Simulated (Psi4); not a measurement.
# B2PLYP/jun-cc-pVDZ (density fitting, density fitting for correlation, sweep point 2) run of SO2 (sulfur dioxide)

Aim: the vertical ionisation energy of SO2 (sulfur dioxide) at B2PLYP/jun-cc-pVDZ (density fitting, density fitting for correlation, sweep point 2), from 2 runs. 

The results are computed with Psi4 1.11.

## Step 1: The structure to begin with

The species is SO2 (3 atoms), meant as a singlet with charge 0. SMILES: `O=S=O`. The shape is that of a PBE0-D4/def2-TZVP optimisation.

Bond lengths: O1–S2 1.431 Å, S2–O3 1.431 Å. Angles: O1–S2–O3 118.9°.

## Step 2: A single-point energy at B2PLYP/jun-cc-pVDZ (density fitting, density fitting for correlation, sweep point 2)

The input, input.dat:

```
memory 1600 MB

molecule {
  0 1
  O     -1.84138693     1.22057410    -0.86834805
  S      0.50931899     0.67535032     0.35298194
  O      1.33206795    -1.89592443     0.51536611
  units au
  symmetry c1
}

set globals {
  basis                jun-cc-pVDZ
  puream               true
  scf_type             df
  dft_radial_points    99
  dft_spherical_points 590
  num_frozen_docc      7
}

e, wfn = energy("b2plyp", return_wfn=True)
```

Started as:

```console
$ psi4 -n 1 input.dat output.dat
```

output.dat:

```text
[...]
  Running in c1 symmetry.
[...]
  Nuclear repulsion =  108.393821819493866
[...]
  Multiplicity = 1
[...]
  Nalpha       = 16
  Nbeta        = 16
[...]
    Number of basis functions: 58
[...]
   @DF-RKS iter   1:  -547.97744354630095    1.24965e-01   1.21633e-02 DIIS/ADIIS
[...]
   @DF-RKS iter   8:  -548.17138949993318   -6.98276e-09   3.00365e-07 DIIS
[...]
    Orbital Energies [Eh]
    ---------------------
    Doubly Occupied:
       1A    -90.395116     2A    -19.808870     3A    -19.808852
       4A     -8.573571     5A     -6.420023     6A     -6.418510
       7A     -6.414349     8A     -1.320031     9A     -1.218000
      10A     -0.746977    11A     -0.590779    12A     -0.590305
      13A     -0.580596    14A     -0.442137    15A     -0.442086
      16A     -0.405858
[...]
  @DF-RKS Final Energy:  -548.17138949993318
   => Energetics <=
    Nuclear Repulsion Energy =            108.3938218194938656
    One-Electron Energy =                -970.1223449460762822
    Two-Electron Energy =                 334.0307818655894039
    DFT Exchange-Correlation Energy =     -20.4736482389400543
    Empirical Dispersion Energy =           0.0000000000000000
    VV10 Nonlocal Energy =                  0.0000000000000000
    Total Energy =                       -548.1713894999331842
[...]
 Multipole Moments:
 ------------------------------------------------------------------------------------
     Multipole            Electronic (a.u.)      Nuclear  (a.u.)        Total (a.u.)
 ------------------------------------------------------------------------------------
 L = 1.  Multiply by 2.5417464519 to convert [e a0] to [Debye]
 Dipole X            :          0.5363304            0.0041056            0.5404360
 Dipole Y            :          0.5907127            0.0045215            0.5952342
 Dipole Z            :         -0.0000000           -0.0000000           -0.0000000
 Magnitude           :                                                    0.8039743
[...]
```

Wall time 6.3 s (1 thread of Intel Xeon at 2.70GHz, shared host); peak memory 0.51 GiB.

## Step 3: The doublet cation at the same level

The input, calc.dat:

```
memory 1600 mb

molecule mol {
  1 2
  O     -1.84138693     1.22057410    -0.86834805
  S      0.50931899     0.67535032     0.35298194
  O      1.33206795    -1.89592443     0.51536611
  units bohr
  symmetry c1
}

set {
  basis jun-cc-pVDZ
  reference uks
  puream true
  scf_type df
  dft_radial_points 99
  dft_spherical_points 590
  num_frozen_docc 7
  maxiter 100
}

E, wfn = energy("b2plyp", return_wfn=True)
print_variables()
```

Started as:

```console
$ psi4 -i calc.dat -o calc.out -n 1
```

calc.out:

```text
[...]
  Running in c1 symmetry.
[...]
  Nuclear repulsion =  108.393821819493866
[...]
  Multiplicity = 2
[...]
  Nalpha       = 16
  Nbeta        = 15
[...]
    Number of basis functions: 58
[...]
   @DF-UKS iter   1:  -547.49572822430423    6.06680e-01   1.17614e-02 DIIS/ADIIS
[...]
   @DF-UKS iter  11:  -547.71877272892266   -5.32946e-08   8.47359e-07 DIIS
[...]
   @S^2 Observed:                7.755108019E-01
[...]
    Orbital Energies [Eh]
    ---------------------
    Alpha Occupied:
       1A    -90.746826     2A    -20.177413     3A    -20.177398
       4A     -8.924818     5A     -6.769868     6A     -6.768693
       7A     -6.768552     8A     -1.670886     9A     -1.574533
      10A     -1.092404    11A     -0.941613    12A     -0.926914
      13A     -0.904307    14A     -0.786667    15A     -0.776070
      16A     -0.774711
    Alpha Virtual:
      17A     -0.402453    18A     -0.198140    19A     -0.175197
      20A     -0.137032    21A     -0.103997    22A     -0.075799
      23A     -0.052744    24A     -0.009042    25A     -0.006668
[...]
  @DF-UKS Final Energy:  -547.71877272892266
   => Energetics <=
    Nuclear Repulsion Energy =            108.3938218194938656
    One-Electron Energy =                -959.2726863747416246
    Two-Electron Energy =                 323.4428492846316772
    DFT Exchange-Correlation Energy =     -20.2827574583066159
    Empirical Dispersion Energy =           0.0000000000000000
    VV10 Nonlocal Energy =                  0.0000000000000000
    Total Energy =                       -547.7187727289226586
[...]
 Multipole Moments:
 ------------------------------------------------------------------------------------
     Multipole            Electronic (a.u.)      Nuclear  (a.u.)        Total (a.u.)
 ------------------------------------------------------------------------------------
 L = 1.  Multiply by 2.5417464519 to convert [e a0] to [Debye]
 Dipole X            :          0.5212087            0.0041056            0.5253143
 Dipole Y            :          0.5740056            0.0045215            0.5785271
 Dipole Z            :         -0.0000000           -0.0000000           -0.0000000
 Magnitude           :                                                    0.7814401
[...]
```

It took 9.6 s on 1 thread of Intel Xeon at 2.70GHz, shared host; peak memory 0.52 GiB.

## Step 4: Summary of results

Level: B2PLYP/jun-cc-pVDZ (density fitting, density fitting for correlation, sweep point 2), 7 core orbitals frozen.

| quantity | value |
| --- | --- |
| singlet SO2: total energy | -548.35172 Eh |
| singlet SO2: HOMO energy (SCF part's orbitals) | -11.04 eV |
| singlet SO2: LUMO energy (SCF part's orbitals) | -2.24 eV |
| singlet SO2: HOMO–LUMO gap (SCF part's orbitals) | 8.80 eV |
| doublet cation: total energy | -547.90442 Eh |
| doublet cation: HOMO energy (SCF part's orbitals) (highest over α and β) | -19.76 eV |
| doublet cation: LUMO energy (SCF part's orbitals) (lowest over α and β) | -13.62 eV |
| doublet cation: ⟨S²⟩ | 0.776 |
| vertical ionisation energy (to the doublet cation) | 12.172 eV |

In words: Removing an electron at fixed nuclei costs 12.17 eV (281 kcal/mol). −ε(HOMO) before ionisation, 11.04 eV, is 1.13 eV below this ionisation energy.
